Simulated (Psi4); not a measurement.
# A workflow on AlBH6 (H2Al(BH4)), part 2 of 2

Psi4 1.11.

**4. The energy at CCSD(T)/def2-TZVP (run 3)**

Contents of calc.inp:

```
memory 1600 mb

molecule {
  0 1
  Al    -1.62584288    -0.95396209    -0.89418439
  H      0.18991937     1.78065869    -0.92391734
  B      1.51071509     0.87992829     0.83091825
  H      0.71268942    -1.28590383     1.38550373
  H     -0.98464180    -2.54007348    -3.14555118
  H     -4.11208373    -0.44038178     0.35070104
  H      1.20863859     2.15742851     2.59562198
  H      3.54848992     0.63218331     0.04065179
  units bohr
}

set globals {
  basis           def2-TZVP
  scf_type        pk
  num_frozen_docc 6
}

E, wfn = energy('ccsd(t)', return_wfn=True)
print_variables()
```

The run is started by

```
$ psi4 -i calc.inp -o calc.out -n 1
```

calc.out, cut to the lines that bear on the results:

```text
[...]
  Running in c1 symmetry.
[...]
  Nuclear repulsion =   51.679704847542205
[...]
  Multiplicity = 1
[...]
  Nalpha       = 12
  Nbeta        = 12
[...]
    Number of basis functions: 104
[...]
   @RHF iter   1:  -270.02130480156313   -4.98078e-01   2.60958e-03 DIIS/ADIIS
[...]
   @RHF iter   9:  -270.07840043508628   -1.39266e-11   5.99204e-09 DIIS
[...]
    Orbital Energies [Eh]
    ---------------------
    Doubly Occupied:
       1A    -58.482740     2A     -7.568122     3A     -4.901891
       4A     -3.216538     5A     -3.215857     6A     -3.214938
       7A     -0.804241     8A     -0.573684     9A     -0.529384
      10A     -0.493798    11A     -0.481852    12A     -0.452588
[...]
  @RHF Final Energy:  -270.07840043508628
   => Energetics <=
    Nuclear Repulsion Energy =             51.6797048475422045
    One-Electron Energy =                -475.6449476362421365
    Two-Electron Energy =                 153.8868423536136731
    Total Energy =                       -270.0784004350862233
[...]
 Multipole Moments:
 ------------------------------------------------------------------------------------
     Multipole            Electronic (a.u.)      Nuclear  (a.u.)        Total (a.u.)
 ------------------------------------------------------------------------------------
 L = 1.  Multiply by 2.5417464519 to convert [e a0] to [Debye]
 Dipole X            :         -1.9590104            1.5145464           -0.4444639
 Dipole Y            :         -1.1449533            0.8832254           -0.2617278
 Dipole Z            :         -1.0768504            0.8299299           -0.2469205
 Magnitude           :                                                    0.5718561
[...]
      * MP2 total energy                      = -270.297628277483625
[...]
      * CCSD total energy                     = -270.340398317554445
[...]
      * CCSD(T) total energy                  = -270.347006892148329
[...]
```

Wall time 42 s (1 thread of AMD EPYC 7R43 (Zen 3), shared host); peak memory 1.3 GiB.

**5. The vertical excitations at TDA-SVWN-RPA/STO-3G (density fitting, save jk yes) (run 4)**

Contents of calc.inp:

```
memory 1600 MB

molecule m {
  0 1
  Al    -1.62584288    -0.95396209    -0.89418439
  H      0.18991937     1.78065869    -0.92391734
  B      1.51071509     0.87992829     0.83091825
  H      0.71268942    -1.28590383     1.38550373
  H     -0.98464180    -2.54007348    -3.14555118
  H     -4.11208373    -0.44038178     0.35070104
  H      1.20863859     2.15742851     2.59562198
  H      3.54848992     0.63218331     0.04065179
  units au
}

set basis STO-3G
set save_jk true

from psi4.driver.procrouting.response.scf_response import tdscf_excitations
energy_value, wavefunction = energy('svwn', return_wfn=True)
states = tdscf_excitations(wavefunction, states=4, tda=True)
```

The run is started by

```
$ psi4 -i calc.inp -o calc.out -n 1
```

calc.out:

```text
Psi4 1.11 release

   => Loading Basis Set <=

    Name: STO-3G
    Role: ORBITAL
    Keyword: BASIS

         ---------------------------------------------------------
                                   SCF
                              RKS Reference
                        1 Threads,   1525 MiB Core
         ---------------------------------------------------------

  ==> Geometry <==

    Molecular point group: c1
    Full point group: C1

    Geometry (in Bohr), charge = 0, multiplicity = 1:

       Center              X                  Y                   Z               Mass
    ------------   -----------------  -----------------  -----------------  -----------------
         AL          -1.020263019053    -0.596412933893    -0.560987483786    26.981538530000
         H            0.795499230947     2.138207846107    -0.590720433786     1.007825032230
         B            2.116294950947     1.237477446107     1.164115156214    11.009305360000
         H            1.318269280947    -0.928354673893     1.718700636214     1.007825032230
         H           -0.379061939053    -2.182524323893    -2.812354273786     1.007825032230
         H           -3.506503869053    -0.082832623893     0.683897946214     1.007825032230
         H            1.814218450947     2.514977666107     2.928818886214     1.007825032230
         H            4.154069780947     0.989732466107     0.373848696214     1.007825032230

  Running in c1 symmetry.

  Rotational constants: A =      2.14274  B =      0.33339  C =      0.31105 [cm^-1]
  Rotational constants: A =  64237.66380  B =   9994.83476  C =   9325.18160 [MHz]
  Nuclear repulsion =   51.679704847542205

  Charge       = 0
  Multiplicity = 1
  Electrons    = 24
  Nalpha       = 12
  Nbeta        = 12

  ==> Algorithm <==

  SCF Algorithm Type is DF.
  DIIS enabled.
  MOM disabled.
  Fractional occupation disabled.
  Guess Type is SAD.
  Energy threshold   = 1.00e-06
  Density threshold  = 1.00e-06
  Integral threshold = 1.00e-12

  ==> Primary Basis <==

  Basis Set: STO-3G
    Blend: STO-3G
    Number of shells: 14
    Number of basis functions: 20
    Number of Cartesian functions: 20
    Spherical Harmonics?: true
    Max angular momentum: 1

  ==> DFT Potential <==

   => LibXC <=

    Version 7.1.2

   => Composite Functional: SVWN <=

    Slater exchange
    Vosko, Wilk & Nusair (VWN5_RPA)

    Deriv               =              1
    GGA                 =          FALSE
    Meta                =          FALSE

    Exchange Hybrid     =          FALSE
    MP2 Hybrid          =          FALSE

   => Exchange Functionals <=

    1.0000         XC_LDA_X

   => Correlation Functionals <=

    1.0000   XC_LDA_C_VWN_RPA

   => LibXC Density Thresholds  <==

    XC_LDA_C_VWN_RPA:  1.00E-15
    XC_LDA_X:  1.00E-15

   => Molecular Quadrature <=

    Radial Scheme          =       TREUTLER
    Pruning Scheme         =           NONE
    Nuclear Scheme         =       TREUTLER

    Blocking Scheme        =         OCTREE
    BS radius alpha        =              1
    Pruning alpha          =              1
    Radial Points          =             75
    Spherical Points       =            302
    Total Points           =         170847
    Total Blocks           =           1331
    Max Points             =            256
    Max Functions          =             20
    Weights Tolerance      =       1.00E-15

   => Loading Basis Set <=

    Name: (STO-3G AUX)
    Role: JKFIT
    Keyword: DF_BASIS_SCF

  ==> Integral Setup <==

  DFHelper Memory: AOs need 0.002 GiB; user supplied 1.096 GiB.
  SCF_SUBTYPE=INCORE selected. In-core MEM_DF algorithm will be used.
  Using in-core AOs.

  ==> MemDFJK: Density-Fitted J/K Matrices <==

    J tasked:                   Yes
    K tasked:                    No
    wK tasked:                   No
    Memory [MiB]:              1121
    Algorithm:                 Core
    Schwarz Cutoff:           1E-12
    Mask sparsity (%):       0.5000
    Fitting Condition:        1E-10

   => Auxiliary Basis Set <=

  Basis Set: (STO-3G AUX)
    Blend: DEF2-UNIVERSAL-JKFIT
    Number of shells: 99
    Number of basis functions: 311
    Number of Cartesian functions: 364
    Spherical Harmonics?: true
    Max angular momentum: 4

  Cached 100.0% of DFT collocation blocks in 0.022 [GiB].

  Minimum eigenvalue in the overlap matrix is 2.1132726770E-01.
  Reciprocal condition number of the overlap matrix is 8.3274091345E-02.
    Using symmetric orthogonalization.

  ==> Pre-Iterations <==

  SCF Guess: Superposition of Atomic Densities via on-the-fly atomic UHF (no occupation information).

   -------------------------
    Irrep   Nso     Nmo
   -------------------------
     A         20      20
   -------------------------
    Total      20      20
   -------------------------

  ==> Iterations <==

                           Total Energy        Delta E     RMS |[F,P]|

   @DF-RKS iter SAD:  -265.19246925237360   -2.65192e+02   0.00000e+00
   @DF-RKS iter   1:  -266.59098917597584   -1.39852e+00   1.48777e-02 DIIS/ADIIS
   @DF-RKS iter   2:  -266.60401624862862   -1.30271e-02   1.31110e-02 DIIS/ADIIS
   @DF-RKS iter   3:  -266.65721811314467   -5.32019e-02   1.09533e-03 DIIS/ADIIS
   @DF-RKS iter   4:  -266.65756284639639   -3.44733e-04   2.86439e-04 DIIS/ADIIS
   @DF-RKS iter   5:  -266.65758701172200   -2.41653e-05   2.40858e-05 DIIS
   @DF-RKS iter   6:  -266.65758722534554   -2.13624e-07   2.52641e-06 DIIS
   @DF-RKS iter   7:  -266.65758722791577   -2.57023e-09   8.28356e-08 DIIS
  Energy and wave function converged.

  ==> Post-Iterations <==

   Electrons on quadrature grid:
      Ntotal   =   24.0000112210 ; deviation = 1.122e-05

    Orbital Energies [Eh]
    ---------------------

    Doubly Occupied:

       1A    -54.567362     2A     -6.176789     3A     -3.779937
       4A     -2.358489     5A     -2.355256     6A     -2.347800
       7A     -0.504590     8A     -0.327122     9A     -0.312000
      10A     -0.254482    11A     -0.249050    12A     -0.219675

    Virtual:

      13A      0.063762    14A      0.181367    15A      0.278839
      16A      0.348386    17A      0.392784    18A      0.434279
      19A      0.558902    20A      0.562702

    Final Occupation by Irrep:
              A
    DOCC [    12 ]
    NA   [    12 ]
    NB   [    12 ]

  @DF-RKS Final Energy:  -266.65758722791577

   => Energetics <=

    Nuclear Repulsion Energy =             51.6797048475422045
    One-Electron Energy =                -473.2259212035986593
    Two-Electron Energy =                 178.9718274303101850
    DFT Exchange-Correlation Energy =     -24.0831983021694960
    Empirical Dispersion Energy =           0.0000000000000000
    VV10 Nonlocal Energy =                  0.0000000000000000
    Total Energy =                       -266.6575872279157693

Computation Completed

Properties will be evaluated at   0.000000,   0.000000,   0.000000 [a0]

Properties computed using the SCF density matrix

 Multipole Moments:

 ------------------------------------------------------------------------------------
     Multipole            Electronic (a.u.)      Nuclear  (a.u.)        Total (a.u.)
 ------------------------------------------------------------------------------------

 L = 1.  Multiply by 2.5417464519 to convert [e a0] to [Debye]
 Dipole X            :         -2.2898032            1.5145464           -0.7752568
 Dipole Y            :         -1.3391015            0.8832254           -0.4558760
 Dipole Z            :         -1.2597717            0.8299299           -0.4298417
 Magnitude           :                                                    0.9967998

 ------------------------------------------------------------------------------------

	total time  =          2 seconds =       0.03 minutes

******************************************************************************************
**********                               WARNING                                **********
**********       The names of excited state variables changed between 1.5       **********
**********     and 1.6. For a quick solution, remove the symmetry specifier     **********
**********   from the variable name. For full details, see 'Notes on Psivars'   **********
**********                        in the documentation.                         **********
******************************************************************************************

         ---------------------------------------------------------
                         TDSCF excitation energies
         ---------------------------------------------------------

  ==> Options <==

     Residual threshold  : 1.0000e-04
     Initial guess       : denominators
     Reference           : RHF
     Solver type         : TDA (Davidson)

  ==> Requested Excitations <==

      4 singlet states with A symmetry

  ==> Seeking the lowest 4 singlet states with A symmetry

                         Generalized Davidson Solver

  ==> Options <==

    Max number of iterations        = 60
    Eigenvector tolerance           = 1.0000e-04
    Max number of expansion vectors = 800

  => Iterations <=
                           Max[D[value]]     Max[|R|]   # vectors
  DavidsonSolver iter   1:   4.19615e-01  6.69638e-02     16
  DavidsonSolver iter   2:   8.59403e-03  9.78776e-03     20
  DavidsonSolver iter   3:   2.70969e-04  1.36529e-03     22
  DavidsonSolver iter   4:   4.47273e-06  6.30984e-05     23      Converged

******************************************************************************************
**********                               WARNING                                **********
**********  Length-gauge rotatory strengths are **NOT** gauge-origin invariant  **********
******************************************************************************************

                                    Excitation Energy         Total Energy        Oscillator Strength             Rotatory Strength
     #   Sym: GS->ES (Trans)        au              eV              au          au (length)    au (velocity)    au (length)    au (velocity)
    ---- -------------------- --------------- --------------- --------------- --------------- --------------- --------------- ---------------
     1        A->A (1 A)       0.28910         7.86669        -266.36849       0.0000          0.0000         -0.0000          0.0000
     2        A->A (1 A)       0.31975         8.70083        -266.33784       0.0007          0.0002          0.0000         -0.0000
     3        A->A (1 A)       0.32320         8.79472        -266.33439       0.0000          0.0000          0.0000          0.0000
     4        A->A (1 A)       0.41075         11.17695       -266.24684       0.0649          0.0033         -0.0000         -0.0000

Contributing excitations
Only contributions with abs(coeff) > 1.00e-01 will be printed:

Excited State    1 (1 A):   0.28910 au   157.61 nm f = 0.0000
  Sums of squares: Xssq =  1.000000e+00
     12a  ->  13a     0.998960 (99.792%)

Excited State    2 (1 A):   0.31975 au   142.50 nm f = 0.0007
  Sums of squares: Xssq =  1.000000e+00
     11a  ->  13a    -0.997425 (99.486%)

Excited State    3 (1 A):   0.32320 au   140.98 nm f = 0.0000
  Sums of squares: Xssq =  1.000000e+00
     10a  ->  13a    -0.998732 (99.747%)

Excited State    4 (1 A):   0.41075 au   110.93 nm f = 0.0649
  Sums of squares: Xssq =  1.000000e+00
      9a  ->  13a     0.856754 (73.403%)
     11a  ->  14a     0.478371 (22.884%)

******************************************************************************************
**********                               WARNING                                **********
**********       The names of excited state variables changed between 1.5       **********
**********     and 1.6. For a quick solution, remove the symmetry specifier     **********
**********   from the variable name. For full details, see 'Notes on Psivars'   **********
**********                        in the documentation.                         **********
******************************************************************************************

    Psi4 run time: 0:00:04.47
```

It took 6.3 s on 1 thread of AMD EPYC 7R43 (Zen 3), shared host; peak memory 0.22 GiB.

The roots found:

| excited state | energy (eV) | strength | label |
| --- | --- | --- | --- |
| 1 | 7.867 | 0.0000 | A 1 |
| 2 | 8.701 | 0.0007 | A 1 |
| 3 | 8.795 | 0.0000 | A 1 |
| 4 | 11.177 | 0.0649 | A 1 |

**6. What came out**

This closing draws on all 2 parts.

```
                                                                         quantity             value
                                  run 1, SVWN-RPA/STO-3G: total energy at the end     -266.65759 Eh
                                            run 1, SVWN-RPA/STO-3G: dipole moment            2.53 D
                                              run 1, SVWN-RPA/STO-3G: HOMO energy          -5.98 eV
                                              run 1, SVWN-RPA/STO-3G: LUMO energy           1.74 eV
                                            run 1, SVWN-RPA/STO-3G: HOMO–LUMO gap           7.71 eV
                               run 2, SVWN-RPA/STO-3G: lowest harmonic wavenumber          173 cm⁻¹
                              run 2, SVWN-RPA/STO-3G: highest harmonic wavenumber         3122 cm⁻¹
                                        run 2, SVWN-RPA/STO-3G: zero-point energy      162.8 kJ/mol
run 2, SVWN-RPA/STO-3G: ideal-gas entropy at 298.15 K (symmetry number 2 as used)  62.1 cal/(mol K)
                                           run 3, CCSD(T)/def2-TZVP: total energy     -270.34701 Eh
                    run 3, CCSD(T)/def2-TZVP: HOMO energy (Hartree–Fock orbitals)         -12.32 eV
                    run 3, CCSD(T)/def2-TZVP: LUMO energy (Hartree–Fock orbitals)           1.57 eV
                  run 3, CCSD(T)/def2-TZVP: HOMO–LUMO gap (Hartree–Fock orbitals)          13.89 eV
            run 3, CCSD(T)/def2-TZVP: correlation energy (6 core orbitals frozen)        -268.6 mEh
                                         run 3, CCSD(T)/def2-TZVP: (T) correction         -6.61 mEh
                                          run 3, CCSD(T)/def2-TZVP: T1 diagnostic             0.010
                    run 4, TDA-SVWN-RPA/STO-3G: ground-state or mean-field energy     -266.65759 Eh
           run 4, TDA-SVWN-RPA/STO-3G: dipole moment (SVWN-RPA Kohn–Sham density)            2.53 D
            run 4, TDA-SVWN-RPA/STO-3G: HOMO energy (SVWN-RPA Kohn–Sham orbitals)          -5.98 eV
            run 4, TDA-SVWN-RPA/STO-3G: LUMO energy (SVWN-RPA Kohn–Sham orbitals)           1.74 eV
          run 4, TDA-SVWN-RPA/STO-3G: HOMO–LUMO gap (SVWN-RPA Kohn–Sham orbitals)           7.71 eV
                             run 4, TDA-SVWN-RPA/STO-3G: lowest excitation energy           7.87 eV
```

What this shows: The optimisation (run 1, SVWN-RPA/STO-3G) took 8 steps and changed the energy by -0.283 eV. All 18 modes (run 2, SVWN-RPA/STO-3G) are real, so the shape is a minimum at this level. The triples (run 3, CCSD(T)/def2-TZVP) make up 2.5 % of the correlation energy. The brightest of the 4 transitions from the ground state lies at 11.18 eV (111 nm, f = 0.065); the lowest, at 7.87 eV, has f = 0.000. Excitation energies in a minimal basis are rough. Roots above 6.0 eV lie over the negative of the HOMO energy, where those of Rydberg kind are poorly described; valence roots are less touched.
